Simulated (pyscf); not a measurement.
`[SiH3][O][SiH2][PH2]` → `[SiH3][O][PH2]` + `[SiH2]` [singlet], a 1,1-elimination (singlet surface; P–Si, O–Si broken, O–P formed). Single points on ωB97X-D3(BJ)/def2-SVP structures (PySCF, gas phase). MP2 and CC: frozen core, UHF for open shells. ΔMP2 is the change of the MP2 total energy from the triple- to the quadruple-zeta basis. Energies in kJ/mol from the reactant's lowest minimum found.

Small-basis levels: PySCF, no dispersion term, spherical d functions. AM1 to PM7: differences of heats of formation from MOPAC. GFN2-xTB: tblite. Cost: rough CPU time at the saddle relative to B3LYP/6-31G*, from one job on a shared machine.

| level | barrier | reaction energy | cost |
|---|---|---|---|
| HF/STO-3G | 372.8 | +385.1 | 0.05 |
| PBE/6-31G* | 291.9 | +364.5 | 1 |
| B3LYP/3-21G | ___ | +354.1 | 0.7 |
| B3LYP/LANL2DZ | 285.8 | +349.4 | 0.6 |
| GFN2-xTB | ___ | +299.6 | – |
| AM1 | 251.6 | +338.2 | – |
| PM3 | 140.7 | +315.0 | – |
| CCSD(T)/def2-TZVPP + ΔMP2(QZVPP) | ___ | +366.9 | – |

Task: Fill in the missing entries.

Result: 
- B3LYP/3-21G, barrier: 272.2
- GFN2-xTB, barrier: 238.3
- CCSD(T)/def2-TZVPP + ΔMP2(QZVPP), barrier: 337.1

Against the last row the barrier runs from -196.4 (PM3) to +35.7 kJ/mol (HF/STO-3G); HF/STO-3G happens to lie closest here (35.7 kJ/mol apart). CCSD(T)/def2-TZVPP + ΔMP2(QZVPP) has limits of its own. On the product side the descent ends in an adduct with a O–Si contact, 83.7 kJ/mol under the separated species and 37.2 kJ/mol under the saddle at ωB97X-D3(BJ)/def2-TZVP. At CCSD(T) the saddle lies under the separated products, which points to a path from their complex (located at ωB97X-D3(BJ) alone), and parting the products costs more than the saddle. What is counted as broken (O–Si) persists as a longer contact in the product adduct; parting that adduct is a step of its own. H₃Si–O–PH₂ lies 23.9 kJ/mol over its isomer HO–SiH₂–PH₂ (electronic energy, ωB97M-D3(BJ)). One saddle was located; it need not be the lowest between these sides. The CCSD(T) − MP2 part came from the unnamed code, without density fitting, on the same reference.
